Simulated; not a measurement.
HS, SMILES `[SH+]` (charge 1, multiplicity 1).

Z-matrix (Å, degrees):
```
S
H 1 1.3709
```
Charge +1, spin multiplicity 1. This is the lowest singlet (a¹Δ), an excited state; the ground state of SH⁺ is the triplet (X³Σ⁻).

Question: Give the natural occupations of the active orbitals, the CASSCF energy and the corrected energy for frozen-core SC-NEVPT2@CASSCF(2e,2o)/cc-pVTZ // B3LYP-D3(BJ)/def2-TZVP run with an electronic-structure code.

Answer: 
```
Item                        Value
-------------------  ------------
natural occupations    1.00, 1.00
CASSCF energy        -397.7065 Ha
corrected energy     -397.8403 Ha
```
